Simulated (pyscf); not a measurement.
Optimised with ωB97X-D3(BJ)/def2-SVP in PySCF. MP2 and CC: frozen core, UHF for open shells. ΔMP2 is the change of the MP2 total energy from the triple- to the quadruple-zeta basis.

Q: `[OH][B]([F])[Cl]` + `[ClH]` -> `[OH][B]([Cl])[Cl]` + `[FH]`
Surface: singlet. Broken: B–F, Cl–H. Formed: B–Cl, F–H. Give ΔE‡ and ΔE from CCSD(T)/def2-TZVPP + ΔMP2(QZVPP), relative to the separated reactants.

A: ΔE‡ = 35.0 kcal/mol, ΔE = +13.2 kcal/mol. Zero-point energy shifts the barrier by -0.2 kcal/mol. It is a four-centre exchange, with an imaginary mode of 885i cm⁻¹. This is the saddle that the search found; another between the same sides may lie lower. The CCSD(T) − MP2 part came from the unnamed code, without density fitting, on the same reference.
